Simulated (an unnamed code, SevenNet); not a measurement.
## Lattice constant a of 1T (CdI2-type) SnSe2 at several levels of theory

No measured value is used here.

```
level (code)       value (Å)
----------------  ----------
SevenNet-0             3.882
LDA (unnamed code)           3.800
PBE (unnamed code)           3.872
PBE-D4 (unnamed code)        3.838
rVV10 (unnamed code)    (withheld)
r²SCAN (unnamed code)   (withheld)
PBE0-D4 (unnamed code)       3.787
```

Task: Some entries are withheld; supply them.

Result: 
- rVV10 (unnamed code), value (Å): 3.935
- r²SCAN (unnamed code), value (Å): 3.841

SevenNet-0: the structure is the same, but its layers lie further apart than at the first-principles levels (c = 7.62 Å, against 6.96 Å with PBE). SevenNet-0: the cell moved over 20 % in volume from its start. LDA: LDA has no dispersion term either, though it tends to give short spacings of layers, chains or molecules. PBE, r²SCAN: for a layered or molecular solid the relaxed cell lies over 5 % above the published volume, where the minimum can be shallow. PBE, r²SCAN: the cell comes from a level without a dispersion term, which matters for the spacing of layers, chains or molecules. Cutoffs and k meshes differ between the levels. The unnamed code's density-functional and Hartree–Fock values are scalar-relativistic unless marked +SOC, with PAW data made under PBE.

Machine-learned potentials (SevenNet-0) are trained on DFT data: a solid inside that data is no test of them.
